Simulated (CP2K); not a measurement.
# PM6 run of CH3O (hydroxymethyl radical)

What is the vertical ionisation energy of CH3O (hydroxymethyl radical) at PM6? 

The results are computed with CP2K 2026.2.

6 further runs of the same task are left out: 4 that didn't finish, 2 set aside as unsound or not needed.

### Step 1. Starting point

CH3O has 5 atoms, charge 0, and is taken as a doublet. SMILES: `[CH2]O`. The coordinates come from a PBE0-D4/def2-TZVP relaxation. This is one conformer, not always the lowest.

Bond lengths: C1–O2 1.357 Å, C1–H3 1.080 Å, C1–H4 1.084 Å, O2–H5 0.960 Å. Angles: C1–O2–H5 109.6°, O2–C1–H3 113.9°, O2–C1–H4 119.2°, H3–C1–H4 121.2°.

### Step 2. The energy at PM6

molecule.xyz

```xyz
5

C     -0.327200    -0.313600     0.020200
O      0.269400     0.900700     0.120200
H     -1.375200    -0.266500    -0.236200
H      0.274300    -1.179600    -0.230000
H      1.208500     0.785300     0.284400
```

mol.inp

```
&GLOBAL
    PROJECT_NAME mol
    RUN_TYPE ENERGY
    PRINT_LEVEL MEDIUM
&END GLOBAL
&FORCE_EVAL
    METHOD Quickstep
    &DFT
        MULTIPLICITY 2
        UNRESTRICTED_KOHN_SHAM T
        &QS
            METHOD PM6
            EPS_DEFAULT 1.0E-10
            &SE
                &COULOMB
                    CUTOFF [angstrom] 50
                    RC_RANGE [angstrom] 0
                &END COULOMB
                &EXCHANGE
                    CUTOFF [angstrom] 50
                    RC_RANGE [angstrom] 0
                &END EXCHANGE
            &END SE
        &END QS
        &POISSON
            PERIODIC NONE
            POISSON_SOLVER ANALYTIC
        &END POISSON
        &SCF
            SCF_GUESS ATOMIC
            EPS_SCF 1.0E-06
            MAX_SCF 80
            ADDED_MOS 2
            &DIAGONALIZATION
                ALGORITHM STANDARD
            &END DIAGONALIZATION
            &MIXING
                METHOD DIRECT_P_MIXING
                ALPHA 0.4
            &END MIXING
        &END SCF
        &PRINT
            &MOMENTS
                PERIODIC F
                REFERENCE COM
                MAX_MOMENT 1
            &END MOMENTS
            &MO ON
                ENERGIES T
                OCCUPATION_NUMBERS T
                NDIGITS 6
                &EACH
                    QS_SCF 0
                &END EACH
                ADD_LAST NUMERIC
            &END MO
            &HIRSHFELD OFF
            &END HIRSHFELD
        &END PRINT
    &END DFT
    &SUBSYS
        &CELL
            ABC 18.6 18.1 16.5
            PERIODIC NONE
        &END CELL
        &TOPOLOGY
            COORD_FILE_NAME molecule.xyz
            COORD_FILE_FORMAT XYZ
            &CENTER_COORDINATES
            &END CENTER_COORDINATES
        &END TOPOLOGY
    &END SUBSYS
&END FORCE_EVAL
```

The run is started by

```sh
OMP_NUM_THREADS=1 cp2k.psmp -i mol.inp -o mol.out
```

The program printed:

```text
CP2K| version string:                                       CP2K version 2026.2
[...]
 GLOBAL| Method name                                                        CP2K
[...]
 GLOBAL| Run type                                                         ENERGY
[...]
                             - Atoms:                                          5
[...]
                             - Spherical basis functions:                     11
[...]
 Number of electrons:                                                          7
[...]
     1 P_Mix/Diag. 0.40E+00    0.0     0.46412483       -13.5022136880 -1.35E+01
[...]
    16 DIIS/Diag.  0.35E-06    0.0     0.00000063       -16.6758936654 -4.24E-11
  *** SCF run converged in    16 steps ***
  Core-core repulsion energy [eV]:                            470.42016237417999
  Core Hamiltonian energy [eV]:                              -751.36213114262716
  Two-electron integral energy [eV]:                         -345.66434982630011
  Electronic energy [eV]:                                    -924.19430605577713
  Total energy [eV]:                                         -453.77414368159714
  Atomic reference energy [eV]:                               452.84095480632112
  Heat of formation [kcal/mol]:                               -21.51984839951229
[...]
 SE_DIPOLE| Moment [Debye]         -1.16344854       0.95008774       0.34046533
 SE_DIPOLE| Derivative [a.u.]       0.00000000       0.00000000       0.00000000
 ENERGY| Total FORCE_EVAL ( QS ) energy [hartree]            -16.675893665447120
[...]
```

Wall time 0.22 s (1 thread of Arm Neoverse V2, shared host).

### Step 3. The singlet cation

molecule.xyz is that of step 2.

job.inp

```
&GLOBAL
   PROJECT job
   RUN_TYPE ENERGY
   PRINT_LEVEL MEDIUM
&END GLOBAL

&FORCE_EVAL
   METHOD QUICKSTEP
   &DFT
      CHARGE 1
      MULTIPLICITY 1
      &QS
         METHOD PM6
         EPS_DEFAULT 1.0E-10
         &SE
            &COULOMB
               CUTOFF [angstrom] 50
               RC_RANGE [angstrom] 0
            &END COULOMB
            &EXCHANGE
               CUTOFF [angstrom] 50
               RC_RANGE [angstrom] 0
            &END EXCHANGE
         &END SE
      &END QS
      &POISSON
         PERIODIC NONE
         POISSON_SOLVER ANALYTIC
      &END POISSON
      &SCF
         SCF_GUESS ATOMIC
         EPS_SCF 1.0E-06
         MAX_SCF 80
         ADDED_MOS 2
         &DIAGONALIZATION
            ALGORITHM STANDARD
         &END DIAGONALIZATION
         &MIXING
            METHOD DIRECT_P_MIXING
            ALPHA 0.4
         &END MIXING
      &END SCF
      &PRINT
         &MOMENTS
            PERIODIC F
            REFERENCE COM
            MAX_MOMENT 1
         &END MOMENTS
         &MO ON
            ENERGIES T
            OCCUPATION_NUMBERS T
            NDIGITS 6
            &EACH
               QS_SCF 0
            &END EACH
            ADD_LAST NUMERIC
         &END MO
         &HIRSHFELD OFF
         &END HIRSHFELD
      &END PRINT
   &END DFT
   &SUBSYS
      &CELL
         ABC [angstrom] 18.6 18.1 16.5
         PERIODIC NONE
      &END CELL
      &TOPOLOGY
         COORD_FILE_NAME molecule.xyz
         COORD_FILE_FORMAT XYZ
         &CENTER_COORDINATES
         &END CENTER_COORDINATES
      &END TOPOLOGY
   &END SUBSYS
&END FORCE_EVAL
```

The run is started by

```sh
OMP_NUM_THREADS=1 cp2k.psmp -i job.inp > job.out 2>&1
```

The program printed:

```text
CP2K| version string:                                       CP2K version 2026.2
[...]
 GLOBAL| Method name                                                        CP2K
[...]
 GLOBAL| Run type                                                         ENERGY
[...]
                             - Atoms:                                          5
[...]
                             - Spherical basis functions:                     11
[...]
 Number of electrons:                                                         12
[...]
     1 P_Mix/Diag. 0.40E+00    0.0     0.73171056       -13.0051312896 -1.30E+01
[...]
    17 DIIS/Diag.  0.12E-06    0.0     0.00000018       -16.3561501940 -3.01E-12
  *** SCF run converged in    17 steps ***
  Core-core repulsion energy [eV]:                            470.42016237417999
  Core Hamiltonian energy [eV]:                              -709.59852871637361
  Two-electron integral energy [eV]:                         -411.79023000392840
  Electronic energy [eV]:                                    -915.49364371833781
  Total energy [eV]:                                         -445.07348134415787
  Atomic reference energy [eV]:                               452.84095480632112
  Heat of formation [kcal/mol]:                               179.12220749904182
[...]
 SE_DIPOLE| Moment [Debye]         -0.43802875       2.40898405       0.13436534
 SE_DIPOLE| Derivative [a.u.]       0.00000000       0.00000000       0.00000000
 ENERGY| Total FORCE_EVAL ( QS ) energy [hartree]            -16.356150193990302
[...]
```

Run time: 0.22 s. Hardware: 1 thread of Arm Neoverse V2, shared host.

### Step 4. Results

Level: PM6.

| quantity | value |
| --- | --- |
| doublet CH3O: total energy | -16.67589 Eh |
| doublet CH3O: dipole moment | 1.54 D |
| doublet CH3O: HOMO energy (highest over α and β) | -8.88 eV |
| doublet CH3O: LUMO energy (lowest over α and β) | 1.07 eV |
| doublet CH3O: heat of formation | -21.5 kcal/mol |
| singlet cation: total energy | -16.35615 Eh |
| singlet cation: HOMO energy | -20.58 eV |
| singlet cation: LUMO energy | -8.50 eV |
| singlet cation: HOMO–LUMO gap | 12.08 eV |
| singlet cation: heat of formation | 179.1 kcal/mol |
| vertical ionisation energy (to the singlet cation) | 8.701 eV |

In words: The vertical ionisation energy comes to 8.70 eV (839 kJ/mol). 
